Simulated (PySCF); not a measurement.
Atomic charges against the basis set

C₃H₇NS.
Geometry (PBE0-D3(BJ)/def2-SVP, Å), atoms numbered from 1 in this order:
```
atom  x, y, z in Å
C1     1.8464   -0.1624   -0.0932
N2     0.4386    0.1285   -0.0624
C3    -0.4883   -0.5555    0.6344
C4    -1.8825   -0.0067    0.4823
S5    -0.1648   -1.8676    1.5863
H6     2.4360    0.6812    0.3007
H7     2.0149   -1.0451    0.5393
H8     2.1838   -0.3820   -1.1188
H9     0.1134    0.9156   -0.6113
H10   -2.5979   -0.6570    0.9954
H11   -2.1602    0.0689   -0.5823
H12   -1.9439    1.0040    0.9193
```

PBE0 throughout (PySCF), one geometry, spherical d and f functions. Isolated species at its PBE0-D3(BJ)/def2-SVP geometry (one conformer only). Atoms taken as equivalent share a column and are averaged. The first 7 of 8 kinds of atom are listed.

Mulliken charges (e):

```tsv
basis	functions	C1	N2	C3	C4	S5	H6/H7/H8	H9
STO-3G	36	-0.151	-0.295	-0.019	-0.247	-0.061	+0.098	+0.214
6-31G	63	-0.321	-0.613	-0.039	-0.540	-0.050	+0.202	+0.355
pcSseg-0	63	-0.397	-0.719	-0.170	-0.644	+0.060	+0.251	+0.352
6-31G*	88	-0.384	-0.543	+0.153	-0.594	-0.242	+0.207	+0.361
def2-SVP	109	+0.045	-0.190	-0.102	-0.026	-0.244	+0.061	+0.136
cc-pVDZ	109	+0.013	-0.142	-0.069	-0.031	-0.277	+0.066	+0.098
pcSseg-1	127	-0.075	-0.444	-0.071	-0.227	-0.197	+0.132	+0.193
aug-cc-pVDZ	182	+0.721	-0.355	+0.287	+0.378	-0.348	-0.132	-0.124
6-311+G(2d,p)	185	-0.392	-0.195	+0.819	-0.888	-0.609	+0.161	+0.254
def2-TZVP	203	-0.266	-0.227	+0.142	-0.379	-0.347	+0.141	+0.225
cc-pVTZ	252	-0.185	-0.096	+0.078	-0.265	-0.340	+0.107	+0.149
IGLO-III	254	-0.309	-0.090	-0.099	-0.396	-0.073	+0.123	+0.196
```

IAO charges (e):

```csv
basis,functions,C1,N2,C3,C4,S5,H6/H7/H8,H9
STO-3G,36,-0.312,-0.229,-0.076,-0.417,-0.043,+0.144,+0.221
6-31G,63,-0.343,-0.257,+0.054,-0.457,-0.275,+0.166,+0.274
pcSseg-0,63,-0.325,-0.247,+0.037,-0.447,-0.256,+0.160,+0.265
6-31G*,88,-0.317,-0.262,+0.063,-0.439,-0.271,+0.158,+0.268
def2-SVP,109,-0.306,-0.257,+0.058,-0.428,-0.254,+0.152,+0.264
cc-pVDZ,109,-0.316,-0.262,+0.064,-0.438,-0.265,+0.157,+0.268
pcSseg-1,127,-0.314,-0.266,+0.056,-0.435,-0.263,+0.158,+0.268
aug-cc-pVDZ,182,-0.327,-0.273,+0.069,-0.448,-0.277,+0.162,+0.276
"6-311+G(2d,p)",185,-0.328,-0.275,+0.062,-0.450,-0.268,+0.162,+0.276
def2-TZVP,203,-0.327,-0.274,+0.063,-0.450,-0.265,+0.161,+0.275
cc-pVTZ,252,-0.328,-0.273,+0.066,-0.451,-0.269,+0.162,+0.275
IGLO-III,254,-0.329,-0.277,+0.059,-0.451,-0.259,+0.162,+0.276
```

Hirshfeld charges (e):

| basis | functions | C1 | N2 | C3 | C4 | S5 | H6/H7/H8 | H9 |
| --- | --- | --- | --- | --- | --- | --- | --- | --- |
| STO-3G | 36 | +0.027 | -0.114 | +0.058 | -0.043 | -0.183 | +0.025 | +0.116 |
| 6-31G | 63 | -0.046 | -0.074 | +0.078 | -0.099 | -0.276 | +0.044 | +0.137 |
| pcSseg-0 | 63 | -0.054 | -0.063 | +0.077 | -0.110 | -0.240 | +0.040 | +0.132 |
| 6-31G* | 88 | -0.046 | -0.072 | +0.081 | -0.096 | -0.285 | +0.044 | +0.138 |
| def2-SVP | 109 | -0.064 | -0.068 | +0.080 | -0.120 | -0.238 | +0.042 | +0.139 |
| cc-pVDZ | 109 | -0.059 | -0.064 | +0.077 | -0.114 | -0.253 | +0.043 | +0.139 |
| pcSseg-1 | 127 | -0.063 | -0.077 | +0.078 | -0.120 | -0.239 | +0.045 | +0.139 |
| aug-cc-pVDZ | 182 | -0.070 | -0.088 | +0.068 | -0.130 | -0.219 | +0.047 | +0.141 |
| 6-311+G(2d,p) | 185 | -0.062 | -0.089 | +0.062 | -0.121 | -0.224 | +0.046 | +0.142 |
| def2-TZVP | 203 | -0.066 | -0.084 | +0.070 | -0.124 | -0.230 | +0.046 | +0.143 |
| cc-pVTZ | 252 | -0.067 | -0.080 | +0.074 | -0.124 | -0.237 | +0.046 | +0.142 |
| IGLO-III | 254 | -0.072 | -0.091 | +0.068 | -0.131 | -0.205 | +0.046 | +0.141 |

ESP-fitted charges (e):

| basis | functions | C1 | N2 | C3 | C4 | S5 | H6/H7/H8 | H9 |
| --- | --- | --- | --- | --- | --- | --- | --- | --- |
| STO-3G | 36 | -0.235 | -0.255 | +0.317 | -0.505 | -0.255 | +0.098 | +0.243 |
| 6-31G | 63 | -0.177 | -0.259 | +0.245 | -0.440 | -0.388 | +0.099 | +0.289 |
| pcSseg-0 | 63 | -0.282 | -0.283 | +0.317 | -0.592 | -0.371 | +0.127 | +0.298 |
| 6-31G* | 88 | -0.232 | -0.191 | +0.188 | -0.444 | -0.352 | +0.107 | +0.273 |
| def2-SVP | 109 | -0.193 | -0.181 | +0.173 | -0.400 | -0.320 | +0.091 | +0.256 |
| cc-pVDZ | 109 | -0.214 | -0.147 | +0.144 | -0.392 | -0.327 | +0.097 | +0.249 |
| pcSseg-1 | 127 | -0.207 | -0.182 | +0.152 | -0.413 | -0.328 | +0.100 | +0.261 |
| aug-cc-pVDZ | 182 | -0.235 | -0.137 | +0.167 | -0.441 | -0.337 | +0.103 | +0.241 |
| 6-311+G(2d,p) | 185 | -0.260 | -0.134 | +0.157 | -0.468 | -0.328 | +0.109 | +0.249 |
| def2-TZVP | 203 | -0.264 | -0.138 | +0.169 | -0.461 | -0.329 | +0.109 | +0.250 |
| cc-pVTZ | 252 | -0.254 | -0.135 | +0.169 | -0.442 | -0.334 | +0.107 | +0.243 |
| IGLO-III | 254 | -0.252 | -0.119 | +0.109 | -0.431 | -0.291 | +0.104 | +0.240 |

Some averages cover members that differ in this geometry, most widely: H6/H7/H8, Mulliken in 6-31G* +0.190 to +0.242; H6/H7/H8, Mulliken in 6-31G +0.185 to +0.234; H6/H7/H8, Mulliken in 6-311+G(2d,p) +0.144 to +0.193; H6/H7/H8, IAO in def2-SVP +0.140 to +0.176 e.

Q: Which scheme is steadiest as the basis changes?

A: Largest range over the bases for any column: Hirshfeld 0.10 e, ESP-fitted 0.21 e, IAO 0.23 e, Mulliken 1.27 e. Hirshfeld charges move least and Mulliken charges most, counted in e. Without the minimal STO-3G basis the ranges are Hirshfeld 0.08, ESP-fitted 0.21, IAO 0.04, Mulliken 1.27 e.

Q: How much do the charges still move between the two largest bases, cc-pVTZ and IGLO-III?

A: At most, over all atoms: Mulliken 0.267 e, IAO 0.010 e, Hirshfeld 0.032 e, ESP-fitted 0.060 e.

Q: What do the same runs give for the total energy, the frontier levels and the dipole moment?

A: 
```json
{"basis": "STO-3G", "energy (Eh)": "-564.5866", "HOMO (eV)": "-1.97", "LUMO (eV)": "3.13", "μ (D)": "3.23"}
{"basis": "6-31G", "energy (Eh)": "-571.0437", "HOMO (eV)": "-5.84", "LUMO (eV)": "-0.47", "μ (D)": "5.06"}
{"basis": "pcSseg-0", "energy (Eh)": "-570.2780", "HOMO (eV)": "-5.92", "LUMO (eV)": "-0.55", "μ (D)": "4.77"}
{"basis": "6-31G*", "energy (Eh)": "-571.1081", "HOMO (eV)": "-5.78", "LUMO (eV)": "-0.48", "μ (D)": "4.88"}
{"basis": "def2-SVP", "energy (Eh)": "-570.8837", "HOMO (eV)": "-5.73", "LUMO (eV)": "-0.46", "μ (D)": "4.51"}
{"basis": "cc-pVDZ", "energy (Eh)": "-571.1435", "HOMO (eV)": "-5.75", "LUMO (eV)": "-0.46", "μ (D)": "4.65"}
{"basis": "pcSseg-1", "energy (Eh)": "-571.0933", "HOMO (eV)": "-5.94", "LUMO (eV)": "-0.67", "μ (D)": "4.69"}
{"basis": "aug-cc-pVDZ", "energy (Eh)": "-571.1581", "HOMO (eV)": "-5.99", "LUMO (eV)": "-0.79", "μ (D)": "4.67"}
{"basis": "6-311+G(2d,p)", "energy (Eh)": "-571.1927", "HOMO (eV)": "-5.98", "LUMO (eV)": "-0.78", "μ (D)": "4.67"}
{"basis": "def2-TZVP", "energy (Eh)": "-571.2073", "HOMO (eV)": "-5.93", "LUMO (eV)": "-0.70", "μ (D)": "4.61"}
{"basis": "cc-pVTZ", "energy (Eh)": "-571.2091", "HOMO (eV)": "-5.92", "LUMO (eV)": "-0.67", "μ (D)": "4.63"}
{"basis": "IGLO-III", "energy (Eh)": "-571.2099", "HOMO (eV)": "-5.91", "LUMO (eV)": "-0.64", "μ (D)": "4.37"}
```

The dipole is fixed by the density alone, so its range of 1.83 D shows that the density itself changes with the basis, not only its division among atoms.

Timing: 12 timed runs behind this (inputs of 12 atoms) took 2.6 to 27 s of wall time each (median 10 s), on one thread (processor not recorded). Of these: PBE0/STO-3G NMR shielding, 2.6 s; PBE0/6-31G NMR shielding, 5.2 s; PBE0/def2-SVP NMR shielding, 8 s; PBE0/aug-cc-pVDZ NMR shielding, 18 s; PBE0/def2-TZVP NMR shielding, 24 s; PBE0/cc-pVTZ NMR shielding, 27 s. The times give a sense of scale, and aren't a controlled comparison.
